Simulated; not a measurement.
CH3F, charge +1, doublet, at a GFN2-xTB geometry (a state made from the parent by changing its charge; the spin is typed, not shown lowest). Base run: SVWN5/cc-pVTZ.

The input:
Input:
```yaml
crystal:
  periodic: [false, false, false]
  atoms:
    - {symbol: C, position_ang: [-0.57309101, 0.08399228, 0.11214081]}
    - {symbol: F, position_ang: [0.70399105, -0.11149350, -0.09491786]}
    - {symbol: H, position_ang: [-0.84497230, -0.07079984, 1.16789950]}
    - {symbol: H, position_ang: [-0.87922493, 1.08154650, -0.33862623]}
    - {symbol: H, position_ang: [-1.17317612, -0.51125881, -0.64785744]}
basis:
  gaussian:
    orbitals: cc-pVTZ
hamiltonian:
  xc: {name: SVWN5}
total_charge: 1
magnetization: {spin_polarized: true, initial_magnetization: 1}
```

Variants of this job, named by their change:

```
change                                                           ΔE vs base (eV)  <S^2>
---------------------------------------------------------------  ---------------  -----
base                                                                        0.00  0.751
charge = 3; multiplicity = 2; reference = restricted open-shell            55.29  0.750
charge = 2; multiplicity = 1                                               22.74  0.000
charge = 0; multiplicity = 1                                              -11.93  0.000
reference = restricted open-shell                                           0.02  0.750
charge = 2; multiplicity = 3                                               22.19  2.002
charge = 1; multiplicity = 6; reference = restricted open-shell            25.58  8.750
charge = 3; multiplicity = 2                                               55.27  0.752
charge = 1; multiplicity = 4                                               10.26  3.752
charge = 1; multiplicity = 6                                               25.54  8.752
```

All states are at the same geometry, so the differences are vertical. Another spin state of an ion may lie lower. Anions depend strongly on diffuse functions, and one that lies above the neutral species isn't bound at this level. A row whose <S^2> is well above S(S+1) is a mixture of spin states.
